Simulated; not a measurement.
Input file for the program: R-CCSD(T)/aug-cc-pV(T+d)Z on Cl2H2 (a complex), monomers drawn apart or pushed together. Files ending in .json are basis or fitting sets from the Basis Set Exchange.

Input:
```yaml
crystal:
  periodic: [false, false, false]
  atoms:
    - {symbol: Cl, position_ang: [0.16152269, 0.47010764, 0.07032463]}
    - {symbol: H, position_ang: [-0.60971618, -0.44580183, -0.39279105]}
    - {symbol: Cl, position_ang: [-1.13251451, -1.74266262, 5.20547479]}
    - {symbol: H, position_ang: [-0.71297223, -1.09724873, 4.17255531]}
basis:
  gaussian:
    orbitals: aug-cc-pV_T+d_Z.json
magnetization: {spin_polarized: false}
correlation: {method: ccsd_t, electrons: outside_noble_gas}
scf: {lower_state_search: off}
```

Problem. What total energy does the run end on?

Solution. -920.6919 hartree (reference determinant -920.2173, T1 diagnostic 0.006).

Problem. How many basis functions does it have, and what does it roughly cost on one machine?

Solution. 156 functions; around 19 core-seconds (rough).
